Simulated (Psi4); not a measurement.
**FNO-MP4/6-31+G(d) (Cartesian functions, occ tolerance 1e-06) run of [NO2]− (nitrite)**

What is the energy change on altering one bond length of [NO2]− (nitrite) at FNO-MP4/6-31+G* (Cartesian functions, occ tolerance 1e-06)? 

The calculation is run with Psi4 1.11.

2 further runs of the same task are left out: 1 that didn't finish, 1 set aside as unsound or not needed.

## (1) The molecule

The species is [NO2]− (3 atoms), meant as a singlet with charge -1. SMILES: `O=N[O-]`. The coordinates come from a GFN2-xTB relaxation.

Bond lengths: O1–N2 1.272 Å, N2–O3 1.272 Å. Angles: O1–N2–O3 117.3°.

## (2) The energy at FNO-MP4/6-31+G(d) (Cartesian functions, occ tolerance 1e-06)

File run.py:

```python
import psi4

psi4.set_memory(1600000000)
psi4.set_num_threads(1)
psi4.core.set_output_file('run.log', False)

molecule = psi4.geometry("""
-1 1
O      0.62795599     1.91854445     0.55809282
N      0.62402536    -0.47003158     0.29116900
O     -1.25198135    -1.44851287    -0.84926182
units au
no_reorient
no_com
""")

psi4.set_options({
    'reference': 'rhf',
    'scf_type': 'direct',
    'freeze_core': True,
    'occ_tolerance': 1e-06,
})

result, w = psi4.energy('fno-mp4/6-31+G*', molecule=molecule, return_wfn=True)
print(f'fno-mp4/6-31+G* energy: {result:.10f} Eh')
for k, v in sorted(psi4.core.scalar_variables().items()):
    print(f'{k:45s} {v:18.10f}')
```

Launch:

```sh
$ python run.py
```

run.log:

```text
[...]
  Running in c1 symmetry.
[...]
  Nuclear repulsion =   62.188361105252966
[...]
  Multiplicity = 1
[...]
  Nalpha       = 12
  Nbeta        = 12
[...]
    Number of basis functions: 57
[...]
   @DF-RHF iter   1:  -203.97893277537571   -9.67036e-01   9.18011e-03 DIIS/ADIIS
[...]
   @RHF iter  20:  -204.08944834480386   -7.95808e-13   2.47730e-09 DIIS
[...]
    Orbital Energies [Eh]
    ---------------------
    Doubly Occupied:
       1A    -20.344075     2A    -20.344016     3A    -15.517292
       4A     -1.270668     5A     -1.079095     6A     -0.624236
       7A     -0.431859     8A     -0.427061     9A     -0.383699
      10A     -0.217838    11A     -0.191283    12A     -0.162050
[...]
  @RHF Final Energy:  -204.08944834480386
   => Energetics <=
    Nuclear Repulsion Energy =             62.1883611052529659
    One-Electron Energy =                -410.5692775177145677
    Two-Electron Energy =                 144.2914680676577461
    Total Energy =                       -204.0894483448038557
[...]
 Multipole Moments:
 ------------------------------------------------------------------------------------
     Multipole            Electronic (a.u.)      Nuclear  (a.u.)        Total (a.u.)
 ------------------------------------------------------------------------------------
 L = 1.  Multiply by 2.5417464519 to convert [e a0] to [Debye]
 Dipole X            :          0.8665406           -0.6240254            0.2425152
 Dipole Y            :         -0.6523618            0.4700316           -0.1823302
 Dipole Z            :          0.4043636           -0.2911690            0.1131946
 Magnitude           :                                                    0.3238379
[...]
      * MP2 total energy:                   -204.648070288565
[...]
      * MP2 total energy:                   -204.648070288565
[...]
      * MP3 total energy:                   -204.626564547071
[...]
```

Wall time 2.9 s (1 thread of Intel Xeon 6975P-C (Granite Rapids), shared host); peak memory 0.28 GiB.

## (3) The distorted shape, same level

File input.json:

```json
{
 "schema_name": "qcschema_input",
 "schema_version": 1,
 "molecule": {
  "schema_name": "qcschema_molecule",
  "schema_version": 2,
  "symbols": ["O", "N", "O"],
  "geometry": [0.62874212, 2.39622375, 0.6114738, 0.62402536, -0.47003158, 0.291169, -1.25198135, -1.44851287, -0.84926182],
  "molecular_charge": -1,
  "molecular_multiplicity": 1,
  "fix_com": true,
  "fix_orientation": true
 },
 "driver": "energy",
 "model": {
  "method": "fno-mp4",
  "basis": "6-31+G*"
 },
 "keywords": {
  "reference": "rhf",
  "scf_type": "direct",
  "freeze_core": true,
  "occ_tolerance": 1e-06
 }
}
```

Launch:

```sh
$ psi4 --qcschema input.json -n 1 --memory 1600MB
```

stdout:

```text
[...]
  Running in c1 symmetry.
[...]
  Nuclear repulsion =   56.866461165437045
[...]
  Multiplicity = 1
[...]
  Nalpha       = 12
  Nbeta        = 12
[...]
    Number of basis functions: 57
[...]
   @DF-RHF iter   1:  -203.85743191952071   -1.31966e+00   1.09170e-02 DIIS/ADIIS
[...]
   @RHF iter  25:  -204.02914902383858   -8.81073e-13   4.02863e-09 DIIS
[...]
    Orbital Energies [Eh]
    ---------------------
    Doubly Occupied:
       1A    -20.407127     2A    -20.329461     3A    -15.542060
       4A     -1.243843     5A     -0.996610     6A     -0.665751
       7A     -0.418746     8A     -0.409160     9A     -0.359727
      10A     -0.208619    11A     -0.188210    12A     -0.172056
[...]
  @RHF Final Energy:  -204.02914902383858
   => Energetics <=
    Nuclear Repulsion Energy =             56.8664611654370447
    One-Electron Energy =                -399.9084784309026190
    Two-Electron Energy =                 139.0128682416269896
    Total Energy =                       -204.0291490238385848
[...]
 Multipole Moments:
 ------------------------------------------------------------------------------------
     Multipole            Electronic (a.u.)      Nuclear  (a.u.)        Total (a.u.)
 ------------------------------------------------------------------------------------
 L = 1.  Multiply by 2.5417464519 to convert [e a0] to [Debye]
 Dipole X            :          0.6119946           -0.6177363           -0.0057417
 Dipole Y            :         -5.2634538            4.2914660           -0.9719878
 Dipole Z            :         -0.2467774            0.1358788           -0.1108985
 Magnitude           :                                                    0.9783106
[...]
      * MP2 total energy:                   -204.610086201812
[...]
      * MP2 total energy:                   -204.610086201812
[...]
      * MP3 total energy:                   -204.581441778637
[...]
```

The result, in JSON:

```text
{
 "driver": "energy",
 "model": {
  "method": "fno-mp4",
  "basis": "6-31+G*"
 },
 "success": true,
 "return_result": -204.648335880065,
 "properties": {
  "calcinfo_nbasis": 57,
  "calcinfo_nmo": 57,
  "calcinfo_nalpha": 12,
  "calcinfo_nbeta": 12,
  "calcinfo_natom": 3,
  "nuclear_repulsion_energy": 56.866461165437045,
  "return_energy": -204.648335880065,
  "scf_one_electron_energy": -399.9084784309026,
  "scf_two_electron_energy": 139.012868241627,
  "scf_dipole_moment": [-0.0057416850780235285, -0.971987796440926, -0.11089851033564124],
  "scf_total_energy": -204.02914902383858,
  "scf_iterations": 25,
  "mp2_same_spin_correlation_energy": -0.16270376888957114,
  "mp2_opposite_spin_correlation_energy": -0.4182334090840917,
  "mp2_singles_energy": 0.0,
  "mp2_doubles_energy": -0.5809371779736628,
  "mp2_correlation_energy": -0.5809371779736628,
  "mp2_total_energy": -204.61008620181224
 }
}
```

It took 3 s on 1 thread of Intel Xeon 6975P-C (Granite Rapids), shared host; peak memory 0.28 GiB.

## (4) Summary of results

At FNO-MP4/6-31+G* (Cartesian functions, occ tolerance 1e-06), 3 core orbitals frozen:

| quantity | value |
| --- | --- |
| first shape: total energy | -204.67687 Eh |
| first shape: HOMO energy (Hartree–Fock orbitals) | -4.41 eV |
| first shape: LUMO energy (Hartree–Fock orbitals) | 8.28 eV |
| first shape: HOMO–LUMO gap (to an unbound level, set by the basis) | 12.69 eV |
| first shape: correlation energy (3 core orbitals frozen) | -587.4 mEh |
| distorted shape: total energy | -204.64834 Eh |
| distorted shape: HOMO energy (Hartree–Fock orbitals) | -4.68 eV |
| distorted shape: LUMO energy (Hartree–Fock orbitals) | 8.06 eV |
| distorted shape: HOMO–LUMO gap (to an unbound level, set by the basis) | 12.74 eV |
| distorted shape: correlation energy (3 core orbitals frozen) | -619.2 mEh |
| energy change with the O1–N2 bond stretched from 1.272 to 1.526 Å | 0.776 eV |

**Reading.** With the O1–N2 bond stretched from 1.272 to 1.526 Å the energy rises by 0.78 eV (17.9 kcal/mol). The first shape isn't relaxed at this level, so the change isn't measured from a minimum.
